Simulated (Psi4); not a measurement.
# PBE0/def2-TZVPP run of SiH3F (SiFH3)

What is the vertical ionisation energy of SiH3F (SiFH3) at PBE0/def2-TZVPP? 

The results are computed with Psi4 1.11.

1 further run of the same task is left out (set aside as unsound or not needed).

### Step 1. The structure to begin with

SiH3F: 5 atoms, total charge 0, spin state singlet. SMILES: `[H][Si]([H])([H])F`. The shape is that of a GFN2-xTB optimisation.

Bond lengths: Si1–F2 1.606 Å, Si1–H3 1.454 Å, Si1–H4 1.454 Å, Si1–H5 1.454 Å. Angles: F2–Si1–H3 105.1°, F2–Si1–H4 105.2°, F2–Si1–H5 105.1°, H3–Si1–H4 113.4°, H3–Si1–H5 113.5°, H4–Si1–H5 113.4°.

### Step 2. A single-point energy at PBE0/def2-TZVPP

File input.json:

```json
{
 "schema_name": "qcschema_input",
 "schema_version": 1,
 "molecule": {
  "schema_name": "qcschema_molecule",
  "schema_version": 2,
  "symbols": ["Si", "F", "H", "H", "H"],
  "geometry": [-0.00132281, 0.00228657, -0.17685947, 0.02052243, -0.03616936, 2.85722811, 2.6461268, 0.02084368, -0.91126373, -1.34034495, 2.30342497, -0.85676403, -1.32498147, -2.29038586, -0.91234088],
  "molecular_charge": 0,
  "molecular_multiplicity": 1,
  "fix_symmetry": "c1"
 },
 "driver": "energy",
 "model": {
  "method": "pbe0",
  "basis": "def2-TZVPP"
 },
 "keywords": {
  "puream": true,
  "e_convergence": 1e-09,
  "d_convergence": 1e-08,
  "scf_type": "pk",
  "dft_radial_points": 99,
  "dft_spherical_points": 590
 }
}
```

The run is started by

```bash
$ psi4 --qcschema input.json -n 1 --memory 1600MB
```

stdout:

```text
[...]
  Running in c1 symmetry.
[...]
  Nuclear repulsion =   63.339568948557861
[...]
  Multiplicity = 1
[...]
  Nalpha       = 13
  Nbeta        = 13
[...]
    Number of basis functions: 115
[...]
   @RKS iter   1:  -390.95834178795201   -3.79443e-01   3.87076e-03 ADIIS/DIIS
[...]
   @RKS iter   9:  -391.01677830337303   -1.70530e-12   1.70889e-09 DIIS
[...]
    Orbital Energies [Eh]
    ---------------------
    Doubly Occupied:
       1A    -66.274529     2A    -24.751719     3A     -5.354584
       4A     -3.690502     5A     -3.687095     6A     -3.687093
       7A     -1.209556     8A     -0.582875     9A     -0.465764
      10A     -0.460939    11A     -0.460919    12A     -0.361834
      13A     -0.361832
[...]
  @RKS Final Energy:  -391.01677830337303
   => Energetics <=
    Nuclear Repulsion Energy =             63.3395689485578615
    One-Electron Energy =                -668.6586798441212522
    Two-Electron Energy =                 238.7622724528968661
    DFT Exchange-Correlation Energy =     -24.4599398607064700
    Empirical Dispersion Energy =           0.0000000000000000
    VV10 Nonlocal Energy =                  0.0000000000000000
    Total Energy =                       -391.0167783033730302
[...]
 Multipole Moments:
 ------------------------------------------------------------------------------------
     Multipole            Electronic (a.u.)      Nuclear  (a.u.)        Total (a.u.)
 ------------------------------------------------------------------------------------
 L = 1.  Multiply by 2.5417464519 to convert [e a0] to [Debye]
 Dipole X            :          0.0218975           -0.0264596           -0.0045622
 Dipole Y            :         -0.0387218            0.0466792            0.0079573
 Dipole Z            :          3.0752758           -3.6913191           -0.6160432
 Magnitude           :                                                    0.6161115
[...]
```

The result, in JSON:

```text
{
 "driver": "energy",
 "model": {
  "method": "pbe0",
  "basis": "def2-TZVPP"
 },
 "success": true,
 "return_result": -391.01677830337303,
 "properties": {
  "calcinfo_nbasis": 115,
  "calcinfo_nmo": 115,
  "calcinfo_nalpha": 13,
  "calcinfo_nbeta": 13,
  "calcinfo_natom": 5,
  "nuclear_repulsion_energy": 63.33956894855786,
  "return_energy": -391.01677830337303,
  "scf_one_electron_energy": -668.6586798441213,
  "scf_two_electron_energy": 238.76227245289687,
  "scf_xc_energy": -24.45993986070647,
  "scf_dipole_moment": [-0.0045621522476332055, 0.007957334086878542, -0.6160432231467983],
  "scf_total_energy": -391.01677830337303,
  "scf_iterations": 9
 }
}
```

It took 14 s on 1 thread of Intel Xeon Platinum 8488C (Sapphire Rapids), shared host; peak memory 0.67 GiB.

### Step 3. The doublet cation

File fh3si.xyz:

```xyz
5
FH3Si
Si    -0.000700     0.001210    -0.093590
F      0.010860    -0.019140     1.511980
H      1.400270     0.011030    -0.482220
H     -0.709280     1.218920    -0.453380
H     -0.701150    -1.212020    -0.482790
```

File calc.py:

```python
import psi4

psi4.set_memory(1600000000)
psi4.set_num_threads(1)
psi4.set_output_file('output.dat', False)

with open('fh3si.xyz') as f:
    atoms = ''.join(f.readlines()[2:])
mol = psi4.geometry('1 2\n' + atoms + 'symmetry c1\nno_reorient\nno_com')

psi4.set_options({
    'basis': 'def2-TZVPP',
    'reference': 'uks',
    'puream': True,
    'e_convergence': 1e-09,
    'd_convergence': 1e-08,
    'scf_type': 'pk',
    'dft_radial_points': 99,
    'dft_spherical_points': 590,
    'maxiter': 200,
})

e, wfn = psi4.energy('pbe0', return_wfn=True)
psi4.oeprop(wfn, 'MULLIKEN_CHARGES', 'QUADRUPOLE', 'LOWDIN_CHARGES', title='PBE0')
print(f'total energy {e:.8f} hartree = {e * 27.211386:.5f} eV')
```

The run is started by

```bash
$ python calc.py
```

output.dat (excerpt; [...] marks lines left out):

```text
[...]
  Running in c1 symmetry.
[...]
  Nuclear repulsion =   63.339569017829390
[...]
  Multiplicity = 2
[...]
  Nalpha       = 13
  Nbeta        = 12
[...]
    Number of basis functions: 115
[...]
   @UKS iter   1:  -390.51677382982939    6.21247e-02   3.11772e-03 ADIIS/DIIS
[...]
   @UKS iter  17:  -390.55604232474184   -4.43379e-12   5.31566e-09 DIIS
[...]
   @S^2 Observed:                7.594439949E-01
[...]
  @UKS Final Energy:  -390.55604232474184
   => Energetics <=
    Nuclear Repulsion Energy =             63.3395690178293904
    One-Electron Energy =                -660.7844992747641300
    Two-Electron Energy =                 231.0740111730118542
    DFT Exchange-Correlation Energy =     -24.1851232408189283
    Empirical Dispersion Energy =           0.0000000000000000
    VV10 Nonlocal Energy =                  0.0000000000000000
    Total Energy =                       -390.5560423247418385
[...]
 Multipole Moments:
 ------------------------------------------------------------------------------------
     Multipole            Electronic (a.u.)      Nuclear  (a.u.)        Total (a.u.)
 ------------------------------------------------------------------------------------
 L = 1.  Multiply by 2.5417464519 to convert [e a0] to [Debye]
 Dipole X            :         -0.3475054            0.1469829           -0.2005225
 Dipole Y            :          0.6045502           -0.2596295            0.3449207
 Dipole Z            :        -21.2573258           20.5586518           -0.6986740
 Magnitude           :                                                    0.8045651
 L = 2.  Multiply by 1.3450342976 to convert [e a0^2] to [Debye ang]
 Quadrupole XX       :        -21.2028851           10.5579026          -10.6449826
 Quadrupole XY       :         -0.8569964           -0.0042331           -0.8612295
[...]
  Mulliken Charges: (a.u.)
   Center  Symbol    Alpha    Beta     Spin     Total
       1    SI     6.70637  6.60914  0.09723  0.68449
       2     F     4.66639  4.43310  0.23329 -0.09949
       3     H     0.50672  0.38814  0.11858  0.10514
       4     H     0.61384  0.18141  0.43244  0.20475
       5     H     0.50668  0.38821  0.11846  0.10511
   Total alpha = 13.00000, Total beta = 12.00000, Total charge =  1.00000
  Lowdin Charges: (a.u.)
   Center  Symbol    Alpha    Beta     Spin     Total
       1    SI     6.79938  6.49804  0.30134  0.70259
[...]
```

Standard output:

```text
total energy -390.55604232 hartree = -10627.57122 eV
```

Wall time 31 s (1 thread of Intel Xeon Platinum 8488C (Sapphire Rapids), shared host); peak memory 0.68 GiB.

### Step 4. Results

Level: PBE0/def2-TZVPP.

| quantity | value |
| --- | --- |
| singlet SiH3F: total energy | -391.01678 Eh |
| singlet SiH3F: dipole moment | 1.57 D |
| singlet SiH3F: HOMO energy | -9.85 eV |
| singlet SiH3F: LUMO energy | -0.23 eV |
| singlet SiH3F: HOMO–LUMO gap | 9.61 eV |
| doublet cation: total energy | -390.55604 Eh |
| doublet cation: HOMO energy (highest over α and β) | -16.98 eV |
| doublet cation: LUMO energy (lowest over α and β) | -15.19 eV |
| doublet cation: ⟨S²⟩ | 0.759 |
| vertical ionisation energy (to the doublet cation) | 12.537 eV |

The vertical ionisation energy comes to 12.54 eV (1210 kJ/mol). The negative HOMO energy of the first species, 9.85 eV, lies 2.69 eV below that difference. Mulliken charges (doublet cation) run from -0.10 on F2 to +0.68 on Si1.
